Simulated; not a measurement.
The input, for the program:

```yaml
crystal:
  periodic: [false, false, false]
  atoms:
    - {symbol: Ge, position_ang: [-0.015433, -0.009008, 1.784540]}
    - {symbol: C, position_ang: [-0.016266, -0.025151, -0.084213]}
    - {symbol: P, position_ang: [0.031698, 0.034159, -1.700327]}
basis:
  gaussian: {orbitals: cc-pVDZ}
magnetization: {spin_polarized: false, initial_magnetization: 1}
correlation: {method: ccsdt_q, electrons: outside_noble_gas}
```

```sh
$ dft run in.yaml --threads 1 --pin off --events-out ev --progress --plain --max-ram 2393MiB
```

The program prints:

```
1114 factors; integrals over basis functions are off by at most 1.5e-7 eV
mean field evaluation 1: about -66771.0651 eV, gradient 2.1e1 eV
mean field evaluation 2: about -66771.0707 eV, gradient 2.1e1 eV
mean field evaluation 4: about -66772.6829 eV, gradient 2.7e0 eV
mean field evaluation 8: about -66772.8137 eV, gradient 1.1e-1 eV
mean field evaluation 16: about -66772.6771 eV, gradient 2.7e0 eV
mean field evaluation 32: about -66772.8141 eV, gradient 9.1e-6 eV
mean field evaluation 64: about -66772.8127 eV, gradient 3.4e-3 eV
mean field evaluation 96: about -66772.8138 eV, gradient 2.9e-3 eV
mean field evaluation 128: about -66765.7876 eV, gradient 5.6e0 eV
mean field evaluation 160: about -66770.6787 eV, gradient 5.9e0 eV
...
cycle  13  -9.48265347 eV  change   -7.2e-5 eV  update   1.4e-4
cycle  14  -9.48270216 eV  change   -4.9e-5 eV  update   8.2e-5
cycle  15  -9.48274020 eV  change   -3.8e-5 eV  update   4.4e-5
cycle  16  -9.48279191 eV  change   -5.2e-5 eV  update   2.6e-5
cycle  17  -9.48278047 eV  change    1.1e-5 eV  update   1.5e-5
cycle  18  -9.48277558 eV  change    4.9e-6 eV  update   8.2e-6
cycle  19  -9.48277765 eV  change   -2.1e-6 eV  update   4.6e-6
cycle  20  -9.48277454 eV  change    3.1e-6 eV  update   2.8e-6
cycle  21  -9.48277694 eV  change   -2.4e-6 eV  update   1.6e-6
cycle  22  -9.48277796 eV  change   -1.0e-6 eV  update   1.0e-6
perturbative correction -0.06571155 eV, -0.0024148550 hartree
Total energy: -66782.36257276 eV, -2454.2065578379 hartree
```

Ran on 1 thread of Arm Neoverse V1, shared host: 88 s wall, 0.64 GiB peak host memory.
